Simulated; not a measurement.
The first iterations of a band of AlH5N (7 atoms, charge 0, multiplicity 2).

Level of theory: UKS BLYP-D4/def2-SVP.

| Quantity | Value |
| --- | --- |
| movable images | 5 |
| climbing image | yes |
| spring | 5.0 eV/Å² |
| optimiser | quadratic models (default) |
| start path | through a guess of the saddle point |
| force threshold | 0.05 eV/Å |
| iteration limit | 60 |
| end points | relaxed |

Initial state:

```xyz
7
Properties=species:S:1:pos:R:3
Al -0.011 -0.017 0.695
H 0.598 -1.530 1.228
H 1.172 0.815 0.007
H -1.461 -0.216 0.048
N -0.121 0.348 2.549
H -0.871 0.002 3.164
H 0.693 0.598 3.129
```

Final state:

```xyz
7
Properties=species:S:1:pos:R:3
Al -0.255 -0.194 0.238
H 0.942 -0.837 2.570
H 1.144 0.501 -0.193
H -1.561 0.763 0.297
N 0.116 -0.265 2.334
H -0.680 -0.651 2.865
H 0.293 0.683 2.708
```

| iteration | highest image above the first end (eV) | largest band force component (eV/Å) |
| --- | --- | --- |
| 1 | 4.053 | 26.379 |
| 2 | 1.795 | 3.452 |
| 3 | 1.439 | 1.862 |
| 4 | 1.285 | 1.483 |
| 5 | 1.172 | 1.605 |
| 6 | 1.024 | 1.072 |
| 7 | 0.964 | 0.805 |

Problem. Does the band converge within its limit, and where does its top end?

Solution. It converged. It ended after 22 iterations with the highest image 0.525 eV above the first end. A vibrational analysis at the climbing image gives one clearly imaginary mode, 1272i cm⁻¹: a first-order saddle point.

Time of the run: 100 s on 1 thread of Intel(R) Xeon(R) 6975P-C (Granite Rapids) (shared host), peak memory 0.14 GiB.
